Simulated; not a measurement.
Results of r²SCAN-D4 (plane waves, PAW) for cuprite Ag2O.

Run with plane-wave cutoff 560 eV, 8×8×8 k mesh, Fermi–Dirac smearing 0.01 eV, no spin polarisation, scalar-relativistic PAW data made under PBE.

On both sides of the equilibrium volume: at 17.340 Å³/atom the pressure is 1.83 GPa and the direct gap at Γ 0.291 eV; at 18.048 Å³/atom they are -1.62 GPa and 0.231 eV. The fitted bulk modulus is 86.1 GPa.

Question: Work out the volume deformation potential of this gap and its pressure coefficient, in two ways.

Answer: a_V = dE_g/d ln V = (0.231 − 0.291)/ln(18.048/17.340) = -1.50 eV. Since dP = −B d ln V, dE_g/dP = −a_V/B = 17 meV/GPa. Straight from the pressures: (0.291 − 0.231)/(1.83 − (-1.62)) = 17 meV/GPa. At this level and over this range the gap at Γ widens under pressure.

Spin–orbit coupling is not included.
